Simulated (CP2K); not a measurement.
# BH3F− (SMILES [H][B-]([H])([H])F) at PW92/def2-TZVP (lebedev grid 302, ngrids 5, radial grid 100)

Aim: the energy change on altering one bond length of BH3F− at PW92/def2-TZVP (lebedev grid 302, ngrids 5, radial grid 100), from 2 runs. 

The results are computed with CP2K 2026.2.

2 further runs of the same task are left out: 2 set aside as unsound or not needed.

## (1) The system as given

BH3F−: 5 atoms, total charge -1, spin state singlet. As SMILES, `[H][B-]([H])([H])F`. Geometry: relaxed at GFN2-xTB.

Bond lengths: B1–F2 1.446 Å, B1–H3 1.226 Å, B1–H4 1.229 Å, B1–H5 1.227 Å. Angles: F2–B1–H3 108.4°, F2–B1–H4 108.3°, F2–B1–H5 108.4°, H3–B1–H4 110.5°, H3–B1–H5 110.6°, H4–B1–H5 110.5°.

## (2) Energy and gradient at PW92/def2-TZVP (lebedev grid 302, ngrids 5, radial grid 100)

molecule.pdb

```
HETATM    1 B    MOL A   1       0.000   0.000  -0.057  1.00  0.00           B
HETATM    2 F    MOL A   1       0.012  -0.021   1.389  1.00  0.00           F
HETATM    3 H    MOL A   1       1.160   0.012  -0.454  1.00  0.00           H
HETATM    4 H    MOL A   1      -0.591   1.013  -0.424  1.00  0.00           H
HETATM    5 H    MOL A   1      -0.582  -1.004  -0.454  1.00  0.00           H
END
```

gas.inp

```
&GLOBAL
  PROJECT gas
  RUN_TYPE ENERGY_FORCE
  PRINT_LEVEL MEDIUM
&END GLOBAL

&FORCE_EVAL
  METHOD QS
  &DFT
    BASIS_SET_FILE_NAME ./def2_tzvp.basis
    POTENTIAL_FILE_NAME POTENTIAL
    CHARGE -1
    &QS
      METHOD GAPW
      EPS_DEFAULT 1.0E-10
    &END QS
    # plane-wave cutoff in Ry
    &MGRID
      CUTOFF 250
      REL_CUTOFF 40
      NGRIDS 5
    &END MGRID
    # cluster boundary conditions
    &POISSON
      PERIODIC NONE
      POISSON_SOLVER MULTIPOLE
    &END POISSON
    # SCF settings
    &SCF
      SCF_GUESS ATOMIC
      EPS_SCF 1.0E-07
      MAX_SCF 80
      ADDED_MOS 5
      &DIAGONALIZATION
        ALGORITHM STANDARD
      &END DIAGONALIZATION
      &MIXING
        METHOD DIRECT_P_MIXING
        ALPHA 0.4
      &END MIXING
    &END SCF
    &XC
      &XC_FUNCTIONAL
        &LDA_X
        &END LDA_X
        &LDA_C_PW
        &END LDA_C_PW
      &END XC_FUNCTIONAL
    &END XC
    # extra output
    &PRINT
      &MOMENTS
        PERIODIC F
        REFERENCE COM
        MAX_MOMENT 1
      &END MOMENTS
      &MO ON
        ENERGIES T
        OCCUPATION_NUMBERS T
        NDIGITS 6
        &EACH
          QS_SCF 0
        &END EACH
        ADD_LAST NUMERIC
      &END MO
      &HIRSHFELD OFF
      &END HIRSHFELD
    &END PRINT
  &END DFT
  # atoms, cell and kinds
  &SUBSYS
    # box in angstrom
    &CELL
      ABC 11.8 12 11.8
      PERIODIC NONE
    &END CELL
    &TOPOLOGY
      COORD_FILE_NAME molecule.pdb
      COORD_FILE_FORMAT PDB
      CONN_FILE_FORMAT OFF
      &CENTER_COORDINATES
      &END CENTER_COORDINATES
    &END TOPOLOGY
    &KIND B
      BASIS_SET def2-TZVP
      POTENTIAL ALL
      LEBEDEV_GRID 302
      RADIAL_GRID 100
    &END KIND
    &KIND F
      BASIS_SET def2-TZVP
      POTENTIAL ALL
      LEBEDEV_GRID 302
      RADIAL_GRID 100
    &END KIND
    &KIND H
      BASIS_SET def2-TZVP
      POTENTIAL ALL
      LEBEDEV_GRID 302
      RADIAL_GRID 100
    &END KIND
  &END SUBSYS
  &PRINT
    &FORCES ON
    &END FORCES
  &END PRINT
&END FORCE_EVAL
```

The run is started by

```console
$ OMP_NUM_THREADS=1 cp2k.psmp -i gas.inp > gas.out 2>&1
```

The program printed:

```text
CP2K| version string:                                       CP2K version 2026.2
[...]
 GLOBAL| Method name                                                        CP2K
[...]
 GLOBAL| Run type                                                   ENERGY_FORCE
[...]
 DFT| Spin restricted Kohn-Sham (RKS) calculation                            RKS
 DFT| Multiplicity                                                             1
[...]
 DFT| Charge                                                                  -1
[...]
 FUNCTIONAL| LDA_X:
[...]
 FUNCTIONAL| LDA_C_PW:
[...]
 QS| Method:                                                                GAPW
[...]
 QS| Density cutoff [a.u.]:                                                125.0
[...]
 QS| Relative density cutoff [a.u.]:                                        20.0
[...]
                             - Atoms:                                          5
[...]
                             - Spherical basis functions:                     80
[...]
 Number of electrons:                                                         18
[...]
     1 P_Mix/Diag. 0.40E+00    0.5     0.57467590      -129.3574957562 -1.29E+02
[...]
    14 DIIS/Diag.  0.10E-06    0.6     0.00000005      -125.6514837108 -3.98E-13
  *** SCF run converged in    14 steps ***
[...]
  Overlap energy of the core charge distribution:               0.00000815366614
  Self energy of the core charge distribution:               -125.04714937021326
  Core Hamiltonian energy:                                     -9.46826997984986
  Hartree energy:                                              30.79837200258504
  Exchange-correlation energy:                                 -6.49241065687088
[...]
                     Mulliken Population Analysis
 #  Atom  Element  Kind  Atomic population                           Net charge
       1     B        1          5.146108                             -0.146108
       2     F        2          9.408853                             -0.408853
       3     H        3          1.147506                             -0.147506
       4     H        3          1.149136                             -0.149136
       5     H        3          1.148397                             -0.148397
 # Total charge                             18.000000                 -1.000000
[...]
 ENERGY| Total FORCE_EVAL ( QS ) energy [hartree]           -125.651483710829922
 FORCES| Atomic forces [hartree/bohr]
 FORCES|   Atom     x               y               z               |f|
 FORCES|      1 -4.39956926E-04  5.32338570E-04  1.50859956E-02   1.51017949E-02
 FORCES|      2  1.68700989E-04 -2.58732450E-04  4.10441428E-03   4.11601981E-03
 FORCES|      3  7.71780422E-03  8.79522504E-05 -6.54127364E-03   1.01173365E-02
 FORCES|      4 -3.52527406E-03  6.03378234E-03 -6.10869099E-03   9.28171278E-03
 FORCES|      5 -3.81218279E-03 -6.55417541E-03 -6.51748716E-03   9.99837946E-03
 FORCES| Sum     1.09091424E-04 -1.58834697E-04  2.29580427E-05
 FORCES| Total atomic force                                       1.94052754E-04
[...]
```

It took 9.6 s on 1 thread of Arm Neoverse V2, shared host; peak memory 0.73 GiB.

## (3) The distorted shape

molecule.pdb

```
HETATM    1 B    MOL A   1      -0.013   0.022  -1.503  1.00  0.00           B
HETATM    2 F    MOL A   1       0.012  -0.021   1.389  1.00  0.00           F
HETATM    3 H    MOL A   1       1.147   0.033  -1.901  1.00  0.00           H
HETATM    4 H    MOL A   1      -0.603   1.034  -1.870  1.00  0.00           H
HETATM    5 H    MOL A   1      -0.595  -0.982  -1.900  1.00  0.00           H
END
```

qs.inp

```
&GLOBAL
    PROJECT qs
    RUN_TYPE ENERGY_FORCE
    PRINT_LEVEL MEDIUM
&END GLOBAL

&FORCE_EVAL
    METHOD QUICKSTEP
    &DFT
        BASIS_SET_FILE_NAME ./def2_tzvp.basis
        POTENTIAL_FILE_NAME POTENTIAL
        CHARGE -1
        &QS
            METHOD GAPW
            EPS_DEFAULT 1.0E-10
        &END QS
        &MGRID
            CUTOFF 250
            REL_CUTOFF 40
            NGRIDS 5
        &END MGRID
        &POISSON
            PERIODIC NONE
            POISSON_SOLVER MULTIPOLE
        &END POISSON
        &SCF
            SCF_GUESS ATOMIC
            EPS_SCF 1.0E-07
            MAX_SCF 80
            ADDED_MOS 5
            &DIAGONALIZATION
                ALGORITHM STANDARD
            &END DIAGONALIZATION
            &MIXING
                METHOD DIRECT_P_MIXING
                ALPHA 0.4
            &END MIXING
        &END SCF
        &XC
            &XC_FUNCTIONAL
                &LDA_X
                &END LDA_X
                &LDA_C_PW
                &END LDA_C_PW
            &END XC_FUNCTIONAL
        &END XC
        &PRINT
            &MOMENTS
                PERIODIC F
                REFERENCE COM
                MAX_MOMENT 1
            &END MOMENTS
            &MO ON
                ENERGIES T
                OCCUPATION_NUMBERS T
                NDIGITS 6
                &EACH
                    QS_SCF 0
                &END EACH
                ADD_LAST NUMERIC
            &END MO
            &HIRSHFELD OFF
            &END HIRSHFELD
        &END PRINT
    &END DFT
    &SUBSYS
        &CELL
            ABC 11.8 12 13.3
            PERIODIC NONE
        &END CELL
        &TOPOLOGY
            COORD_FILE_NAME molecule.pdb
            COORD_FILE_FORMAT PDB
            CONN_FILE_FORMAT OFF
            &CENTER_COORDINATES
            &END CENTER_COORDINATES
        &END TOPOLOGY
        &KIND B
            BASIS_SET def2-TZVP
            POTENTIAL ALL
            LEBEDEV_GRID 302
            RADIAL_GRID 100
        &END KIND
        &KIND F
            BASIS_SET def2-TZVP
            POTENTIAL ALL
            LEBEDEV_GRID 302
            RADIAL_GRID 100
        &END KIND
        &KIND H
            BASIS_SET def2-TZVP
            POTENTIAL ALL
            LEBEDEV_GRID 302
            RADIAL_GRID 100
        &END KIND
    &END SUBSYS
    &PRINT
        &FORCES ON
        &END FORCES
    &END PRINT
&END FORCE_EVAL
```

The run is started by

```console
$ OMP_NUM_THREADS=1 cp2k.psmp -i qs.inp -o qs.out
```

The program printed:

```text
CP2K| version string:                                       CP2K version 2026.2
[...]
 GLOBAL| Method name                                                        CP2K
[...]
 GLOBAL| Run type                                                   ENERGY_FORCE
[...]
 DFT| Spin restricted Kohn-Sham (RKS) calculation                            RKS
 DFT| Multiplicity                                                             1
[...]
 DFT| Charge                                                                  -1
[...]
 FUNCTIONAL| LDA_X:
[...]
 FUNCTIONAL| LDA_C_PW:
[...]
 QS| Method:                                                                GAPW
[...]
 QS| Density cutoff [a.u.]:                                                125.0
[...]
 QS| Relative density cutoff [a.u.]:                                        20.0
[...]
                             - Atoms:                                          5
[...]
                             - Spherical basis functions:                     80
[...]
 Number of electrons:                                                         18
[...]
     1 P_Mix/Diag. 0.40E+00    0.5     0.43268132      -128.9874631217 -1.29E+02
[...]
    21 DIIS/Diag.  0.33E-06    0.6     0.00000004      -125.5359064825 -1.69E-12
  *** SCF run converged in    21 steps ***
[...]
  Overlap energy of the core charge distribution:               0.00000790032838
  Self energy of the core charge distribution:               -125.04714937021326
  Core Hamiltonian energy:                                     -9.79768893907806
  Hartree energy:                                              31.16163205710768
  Exchange-correlation energy:                                 -6.36434315497295
[...]
                     Mulliken Population Analysis
 #  Atom  Element  Kind  Atomic population                           Net charge
       1     B        1          5.191847                             -0.191847
       2     F        2          9.696073                             -0.696073
       3     H        3          1.036896                             -0.036896
       4     H        3          1.037737                             -0.037737
       5     H        3          1.037447                             -0.037447
 # Total charge                             18.000000                 -1.000000
[...]
 ENERGY| Total FORCE_EVAL ( QS ) energy [hartree]           -125.535906482525490
 FORCES| Atomic forces [hartree/bohr]
 FORCES|   Atom     x               y               z               |f|
 FORCES|      1 -5.04518187E-04  7.66933010E-04 -2.77008026E-02   2.77160096E-02
 FORCES|      2 -1.32363217E-04  3.22094483E-04 -2.40053774E-02   2.40079031E-02
 FORCES|      3  9.33492001E-04 -2.77919042E-04  1.71098459E-02   1.71375457E-02
 FORCES|      4 -2.29093583E-05  5.24458581E-05  1.72141645E-02   1.72142596E-02
 FORCES|      5 -1.82616381E-04 -9.02172863E-04  1.71055439E-02   1.71302917E-02
 FORCES| Sum     9.10848575E-05 -3.86185543E-05 -2.76625776E-04
 FORCES| Total atomic force                                       2.93785064E-04
[...]
```

Run time: 14 s. Hardware: 1 thread of Arm Neoverse V2, shared host; peak memory 0.77 GiB.

## (4) What came out

At PW92/def2-TZVP (lebedev grid 302, ngrids 5, radial grid 100):

| quantity | value |
| --- | --- |
| first shape: total energy | -125.65148 Eh |
| first shape: HOMO energy | -0.02 eV |
| first shape: LUMO energy | 6.29 eV |
| first shape: HOMO–LUMO gap (to an unbound level, set by the basis) | 6.30 eV |
| first shape: largest force on an atom | 0.777 eV/Å |
| distorted shape: total energy | -125.53591 Eh |
| distorted shape: HOMO energy | 0.13 eV |
| distorted shape: LUMO energy | 1.97 eV |
| distorted shape: HOMO–LUMO gap (to an unbound level, set by the basis) | 1.84 eV |
| distorted shape: largest force on an atom | 1.425 eV/Å |
| energy change with the B1–F2 bond stretched from 1.446 to 2.892 Å | 3.145 eV |

**Reading.** With the B1–F2 bond stretched from 1.446 to 2.892 Å the energy rises by 3.15 eV (73 kcal/mol). The first shape isn't relaxed at this level, so the change isn't measured from a minimum. The largest force (first shape) is 0.78 eV/Å: the shape isn't a stationary point for this species at this level. The HOMO (distorted shape) lies at positive energy, 0.13 eV; only total energies tell whether the electron is bound.
